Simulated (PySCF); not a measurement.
**One shape, several levels: SiH3F (SiFH3)**

Aim: a comparison of 3 runs (PBE0/STO-6G, MP2/STO-6G, FCI/STO-6G) of SiH3F (SiFH3). 

The calculation is run with PySCF 2.14.0.

10 further runs of the same task are left out: 1 that didn't finish, 9 set aside as unsound or not needed.

**1. Starting point**

SiH3F: 5 atoms, total charge 0, spin state singlet. SMILES: `[H][Si]([H])([H])F`. The Si1–H5 distance was set to 4.071 Å, away from the relaxed value. At this shape a bond of the SMILES string is far longer than usual.

Bond lengths: Si1–F2 1.606 Å, Si1–H3 1.454 Å, Si1–H4 1.454 Å. Angles: F2–Si1–H3 105.1°, F2–Si1–H4 105.2°, H3–Si1–H4 113.4°.

**2. A single-point energy at PBE0/STO-6G (run 1)**

Contents of geometry.xyz:

```xyz
5
FH3Si
Si     1.260100     2.185007     0.606964
F      1.271660     2.164657     2.212534
H      2.661070     2.194827     0.218334
H      0.551520     3.402717     0.247174
H     -0.701150    -1.212020    -0.482790
```

Contents of run.py:

```python
from pyscf import gto, dft

mol = gto.Mole()
mol.atom = 'geometry.xyz'
mol.max_memory = 1860
mol.verbose = 3
mol.basis = 'sto-6g'
mol.build()

mf = dft.RKS(mol, xc='pbe0')
mf.grids.level = 5
mf.conv_tol = 1e-10
mf.kernel()
if not mf.converged:
    mf = mf.newton().run(mf.mo_coeff, mf.mo_occ)

e_final = mf.e_tot
print('E(%s) = %.9f' % ('PBE0', e_final))
```

Command:

```bash
$ OMP_NUM_THREADS=1 python run.py
```

What it wrote:

```text
converged SCF energy = -389.072455584614
E(PBE0) = -389.072455585
```

Run time: 4.8 s. Hardware: 1 thread of Arm Neoverse V1, shared host; peak memory 0.19 GiB.

**3. A single-point energy at MP2/STO-6G (run 2)**

Changes to geometry.xyz since step 2:

```diff
@@ -1,3 +1,3 @@
 5
-FH3Si
+
 Si     1.260100     2.185007     0.606964
```

Contents of run.py:

```python
from pyscf import gto, mp

mol = gto.M(
    atom='geometry.xyz',
    basis='sto-6g',
    max_memory=1860,
    spin=0,
    verbose=3,
)

hf = mol.RHF()
hf.conv_tol = 1e-10
hf.kernel()
if not hf.converged:
    hf = hf.newton().run(hf.mo_coeff, hf.mo_occ)

pt = mp.MP2(hf, frozen=6).run()
e_tot = pt.e_tot
print('E(%s) = %.9f' % ('MP2', e_tot))
```

Command:

```bash
$ OMP_NUM_THREADS=1 python run.py
```

What it wrote:

```text
converged SCF energy = -388.219657649946
E(RMP2) = -388.451089469348  E_corr = -0.231431819402363
E(SCS-RMP2) = -388.490179422407  E_corr = -0.27052177246115
E(MP2) = -388.451089469
```

It took 0.92 s on 1 thread of Arm Neoverse V1, shared host; peak memory 0.12 GiB.

**4. The energy at FCI/STO-6G (run 3)**

Contents of calc.py:

```python
from pyscf import gto, scf, mcscf
from pyscf import fci

molecule = gto.M(
    atom=[
    ('Si', (1.260100, 2.185007, 0.606964)),
    ('F', (1.271660, 2.164657, 2.212534)),
    ('H', (2.661070, 2.194827, 0.218334)),
    ('H', (0.551520, 3.402717, 0.247174)),
    ('H', (-0.701150, -1.212020, -0.482790)),
],
    charge=0,
    basis='sto-6g',
    verbose=4,
    max_memory=1860,
)

mf = scf.RHF(molecule)
mf.conv_tol = 1e-10
mf.kernel()
if not mf.converged:
    mf = mf.newton().run(mf.mo_coeff, mf.mo_occ)

cas = mcscf.CASCI(mf, mf.mo_coeff.shape[-1] - 6, (molecule.nelec[0] - 6, molecule.nelec[1] - 6))  # full CI above the frozen core
cas.fcisolver = fci.direct_spin0.FCI(molecule)  # even spin states alone
cas.kernel()
print('<S^2> = %.4f' % cas.fcisolver.spin_square(cas.ci, cas.ncas, cas.nelecas)[0])
energy = cas.e_tot
print('E = %.10f Eh' % energy)
```

Command:

```bash
$ OMP_NUM_THREADS=1 python calc.py
```

What it wrote:

```text
PySCF version 2.14.0

[... 65 lines left out ...]
converged SCF energy = -388.219657649946
[... 1 line left out ...]
******** <class 'pyscf.mcscf.casci.CASCI'> ********
CAS (7e+7e, 11o), ncore = 6, nvir = 0
natorb = False
canonicalization = True
sorting_mo_energy = False
******** <class 'pyscf.fci.direct_spin0.FCISolver'> ********
max. cycles = 100
conv_tol = 1e-10
davidson only = False
linear dependence = 1e-14
level shift = 0.001
max iter space = 12
nroots = 1
pspace_size = 400
spin = None
Density matrix diagonal elements [1.99730128 1.98211175 1.987059   1.97458951 1.98058905 1.97855413
 1.05443076 0.95656354 0.02952978 0.0341175  0.02515371]
CASCI converged
CASCI E = -388.508262200179  E(CI) = -45.7129944493115  S^2 = 0.0000000
<S^2> = 0.0000
E = -388.5082622002 Eh
```

It took 2.2 s on 1 thread of Arm Neoverse V1, shared host; peak memory 0.14 GiB.

**5. The series**

| run | level | integration grid | frozen core orbitals | energy (Eh) | dipole moment (D) of the reference | HOMO energy (eV) | LUMO energy (eV) | wall time |
| --- | --- | --- | --- | --- | --- | --- | --- | --- |
| 1 | PBE0/STO-6G | 5 | – | -389.072456 | 2.03 | -2.23 | -1.03 | 4.8 s |
| 2 | MP2/STO-6G | – | 6 | -388.451089 | 2.39 | -3.17 | 1.01 | 0.92 s |
| 3 | FCI/STO-6G | – | 6 | -388.508262 | 2.39 | -3.17 | 1.01 | 2.2 s |

**6. Summary of results**

| quantity | value |
| --- | --- |
| run 3: total energy | -388.50826 Eh |
| run 3: dipole moment (Hartree–Fock density) | 2.39 D |
| run 3: HOMO energy (Hartree–Fock orbitals) | -3.17 eV |
| run 3: LUMO energy (Hartree–Fock orbitals) | 1.01 eV |
| run 3: HOMO–LUMO gap (Hartree–Fock orbitals) | 4.18 eV |
| run 3: correlation energy (6 core orbitals frozen) | -288.6 mEh |

Against full CI in this basis: MP2 +57.2 mEh. In runs 1, 2, 3 the basis is minimal, so the values are rough. In runs 1, 2 a closed-shell determinant meets a far-stretched bond, which it describes badly. All runs together took 8 s, the longest 4.8 s.
